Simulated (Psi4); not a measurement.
# PBE0/def2-TZVPP run of SiH3F (SMILES F[SiH3])

What is the energy change on altering one bond length of SiH3F at PBE0/def2-TZVPP? 

The results are computed with Psi4 1.11.

8 further runs of the same task are left out: 7 that didn't finish, 1 set aside as unsound or not needed.

### Step 1. The system as given

The species is SiH3F (5 atoms), meant as a singlet with charge 0. SMILES: `F[SiH3]`. The shape is that of a PBE0-D4/def2-TZVP optimisation.

Bond lengths: F1–Si2 1.600 Å, Si2–H3 1.482 Å, Si2–H4 1.482 Å, Si2–H5 1.482 Å. Angles: F1–Si2–H3 108.3°, F1–Si2–H4 108.3°, F1–Si2–H5 108.3°, H3–Si2–H4 110.6°, H3–Si2–H5 110.6°, H4–Si2–H5 110.6°.

### Step 2. The energy at PBE0/def2-TZVPP

File input.json:

```json
{
 "schema_name": "qcschema_input",
 "schema_version": 1,
 "molecule": {
  "schema_name": "qcschema_molecule",
  "schema_version": 2,
  "symbols": ["F", "Si", "H", "H", "H"],
  "geometry": [-2.40864492, 0.30764741, 1.62138501, 0.08182514, -0.03647171, -0.05801459, -0.69504127, -0.36396125, -2.72819761, 1.4524435, -2.30149745, 0.85340032, 1.66390385, 2.25519916, 0.2331922],
  "molecular_charge": 0,
  "molecular_multiplicity": 1,
  "fix_symmetry": "c1"
 },
 "driver": "energy",
 "model": {
  "method": "pbe0",
  "basis": "def2-TZVPP"
 },
 "keywords": {
  "puream": true,
  "e_convergence": 1e-09,
  "d_convergence": 1e-08,
  "scf_type": "pk",
  "dft_radial_points": 99,
  "dft_spherical_points": 590,
  "scf_properties": ["QUADRUPOLE", "MULLIKEN_CHARGES", "MAYER_INDICES"]
 }
}
```

The run is started by

```sh
psi4 --qcschema input.json -n 1 --memory 1600MB
```

stdout:

```text
[...]
  Running in c1 symmetry.
[...]
  Nuclear repulsion =   63.042807294126760
[...]
  Multiplicity = 1
[...]
  Nalpha       = 13
  Nbeta        = 13
[...]
    Number of basis functions: 115
[...]
   @RKS iter   1:  -390.96286027777546   -3.98803e-01   3.80682e-03 DIIS/ADIIS
[...]
   @RKS iter   9:  -391.01880043422312   -2.95586e-12   3.43387e-09 DIIS
[...]
    Orbital Energies [Eh]
    ---------------------
    Doubly Occupied:
       1A    -66.280994     2A    -24.761921     3A     -5.359357
       4A     -3.695098     5A     -3.692089     6A     -3.692089
       7A     -1.219430     8A     -0.582957     9A     -0.471736
      10A     -0.466739    11A     -0.466738    12A     -0.359114
      13A     -0.359101
[...]
  @RKS Final Energy:  -391.01880043422312
   => Energetics <=
    Nuclear Repulsion Energy =             63.0428072941267601
    One-Electron Energy =                -667.9638904042802778
    Two-Electron Energy =                 238.3463803909689602
    DFT Exchange-Correlation Energy =     -24.4440977150386090
    Empirical Dispersion Energy =           0.0000000000000000
    VV10 Nonlocal Energy =                  0.0000000000000000
    Total Energy =                       -391.0188004342231238
[...]
 Multipole Moments:
 ------------------------------------------------------------------------------------
     Multipole            Electronic (a.u.)      Nuclear  (a.u.)        Total (a.u.)
 ------------------------------------------------------------------------------------
 L = 1.  Multiply by 2.5417464519 to convert [e a0] to [Debye]
 Dipole X            :         -2.8124970            3.2256518            0.4131548
 Dipole Y            :          0.3887628           -0.4457978           -0.0570350
 Dipole Z            :          1.8968047           -2.1753133           -0.2785085
 Magnitude           :                                                    0.5015146
 L = 2.  Multiply by 1.3450342976 to convert [e a0^2] to [Debye ang]
 Quadrupole XX       :        -60.5788191           45.4536746          -15.1251445
 Quadrupole XY       :          4.8817782           -4.8163555            0.0654227
[...]
  Mulliken Charges: (a.u.)
   Center  Symbol    Alpha    Beta     Spin     Total
       1     F     4.66024  4.66024  0.00000 -0.32047
       2    SI     6.73839  6.73839  0.00000  0.52322
       3     H     0.53380  0.53380  0.00000 -0.06760
       4     H     0.53379  0.53379  0.00000 -0.06758
       5     H     0.53379  0.53379  0.00000 -0.06758
   Total alpha = 13.00000, Total beta = 13.00000, Total charge =  0.00000
  Mayer Bond Indices:
[...]
```

The result, in JSON:

```text
{
 "driver": "energy",
 "model": {
  "method": "pbe0",
  "basis": "def2-TZVPP"
 },
 "success": true,
 "return_result": -391.0188004342231,
 "properties": {
  "calcinfo_nbasis": 115,
  "calcinfo_nmo": 115,
  "calcinfo_nalpha": 13,
  "calcinfo_nbeta": 13,
  "calcinfo_natom": 5,
  "nuclear_repulsion_energy": 63.04280729412676,
  "return_energy": -391.0188004342231,
  "scf_one_electron_energy": -667.9638904042803,
  "scf_two_electron_energy": 238.34638039096896,
  "scf_xc_energy": -24.44409771503861,
  "scf_dipole_moment": [0.4131547902122352, -0.057034985668290294, -0.2785085236678422],
  "scf_total_energy": -391.0188004342231,
  "scf_iterations": 9
 }
}
```

Wall time 79 s (1 thread of AMD EPYC, shared host); peak memory 0.67 GiB.

### Step 3. The distorted shape: energy and forces at PBE0/def2-TZVPP

File fh3si.py:

```python
import psi4

psi4.set_memory('1600 MB')
psi4.set_num_threads(1)
psi4.core.set_output_file('fh3si.out', False)

m = psi4.geometry("""
F     -0.781271     0.370764     2.553632
Si     0.536629     0.188664     1.664932
H     -0.367800    -0.192600    -1.443700
H      1.261929    -1.009936     2.147232
H      1.373829     1.401364     1.819032
symmetry c1
""")

options = {'reference': 'rks', 'puream': True, 'e_convergence': 1e-09, 'd_convergence': 1e-08, 'scf_type': 'pk', 'dft_radial_points': 99, 'dft_spherical_points': 590}
psi4.set_options(options)

e_tot, wfn = psi4.gradient("pbe0/def2-TZVPP", molecule=m, return_wfn=True)
psi4.oeprop(wfn, "MAYER_INDICES", "QUADRUPOLE", "MULLIKEN_CHARGES", title="PBE0")
print('gradient / Eh bohr^-1')
print(e_tot.np.round(6))
print(f'energy = {wfn.energy():.10f} Eh')
```

The run is started by

```sh
python fh3si.py
```

fh3si.out:

```text
[...]
  Running in c1 symmetry.
[...]
  Nuclear repulsion =   59.412045461755042
[...]
  Multiplicity = 1
[...]
  Nalpha       = 13
  Nbeta        = 13
[...]
    Number of basis functions: 115
[...]
   @RKS iter   1:  -390.74316586658131   -3.72133e-01   4.16705e-03 ADIIS/DIIS
[...]
   @RKS iter  11:  -390.84832892631499   -1.53477e-12   1.06011e-09 DIIS
[...]
    Orbital Energies [Eh]
    ---------------------
    Doubly Occupied:
       1A    -66.343315     2A    -24.796900     3A     -5.416422
       4A     -3.752152     5A     -3.750558     6A     -3.747802
       7A     -1.251015     8A     -0.602713     9A     -0.499406
      10A     -0.496845    11A     -0.481401    12A     -0.390095
      13A     -0.246768
[...]
  @RKS Final Energy:  -390.84832892631499
   => Energetics <=
    Nuclear Repulsion Energy =             59.4120454617550422
    One-Electron Energy =                -659.7257509212532796
    Two-Electron Energy =                 233.7647707311959948
    DFT Exchange-Correlation Energy =     -24.2993941980127310
    Empirical Dispersion Energy =           0.0000000000000000
    VV10 Nonlocal Energy =                  0.0000000000000000
    Total Energy =                       -390.8483289263149913
[...]
  -Total Gradient:
     Atom            X                  Y                   Z
    ------   -----------------  -----------------  -----------------
       1       -0.005353729752     0.001257358443     0.007421489099
       2        0.010527251529     0.001514778307     0.014675209148
       3       -0.009391653559    -0.003827485370    -0.031311076075
       4        0.002236549217     0.003015746623     0.004275953379
       5        0.002005203478    -0.001959572614     0.004952532239
[...]
 Multipole Moments:
 ------------------------------------------------------------------------------------
     Multipole            Electronic (a.u.)      Nuclear  (a.u.)        Total (a.u.)
 ------------------------------------------------------------------------------------
 L = 1.  Multiply by 2.5417464519 to convert [e a0] to [Debye]
 Dipole X            :         -2.0833357            2.7819736            0.6986380
 Dipole Y            :          0.6973412           -0.6328313            0.0645099
 Dipole Z            :          4.4120102           -3.7002893            0.7117209
 Magnitude           :                                                    0.9994014
 L = 2.  Multiply by 1.3450342976 to convert [e a0^2] to [Debye ang]
 Quadrupole XX       :        -61.5307626           46.1839734          -15.3467892
 Quadrupole XY       :          4.0560262           -4.0715164           -0.0154902
[...]
  Mulliken Charges: (a.u.)
   Center  Symbol    Alpha    Beta     Spin     Total
       1     F     4.63656  4.63656  0.00000 -0.27312
       2    SI     6.76296  6.76296  0.00000  0.47407
       3     H     0.57867  0.57867  0.00000 -0.15733
       4     H     0.51091  0.51091  0.00000 -0.02181
       5     H     0.51091  0.51091  0.00000 -0.02181
   Total alpha = 13.00000, Total beta = 13.00000, Total charge = -0.00000
  Mayer Bond Indices:
[...]
```

Standard output:

```text
gradient / Eh bohr^-1
[[-0.005354  0.001257  0.007421]
 [ 0.010527  0.001515  0.014675]
 [-0.009392 -0.003827 -0.031311]
 [ 0.002237  0.003016  0.004276]
 [ 0.002005 -0.00196   0.004953]]
energy = -390.8483289263 Eh
```

It took 1.8 min on 1 thread of AMD EPYC, shared host; peak memory 0.67 GiB.

### Step 4. Results

Level: PBE0/def2-TZVPP.

| quantity | value |
| --- | --- |
| first shape: total energy | -391.01880 Eh |
| first shape: dipole moment | 1.27 D |
| first shape: HOMO energy | -9.77 eV |
| first shape: LUMO energy | -0.13 eV |
| first shape: HOMO–LUMO gap | 9.64 eV |
| distorted shape: total energy | -390.84833 Eh |
| distorted shape: dipole moment | 2.54 D |
| distorted shape: HOMO energy | -6.71 eV |
| distorted shape: LUMO energy | -3.89 eV |
| distorted shape: HOMO–LUMO gap | 2.83 eV |
| distorted shape: largest force on an atom | 1.692 eV/Å |
| energy change with the Si2–H3 bond stretched from 1.482 to 3.260 Å | 4.639 eV |

In words: One bond (distorted shape) is far stretched, which a spin-restricted single reference describes badly; a broken-symmetry solution may lie lower. With the Si2–H3 bond stretched from 1.482 to 3.260 Å the energy rises by 4.64 eV (448 kJ/mol). A restricted reference can't describe the breaking bond well at this length. Mulliken charges (distorted shape) run from -0.27 on F1 to +0.47 on Si2.
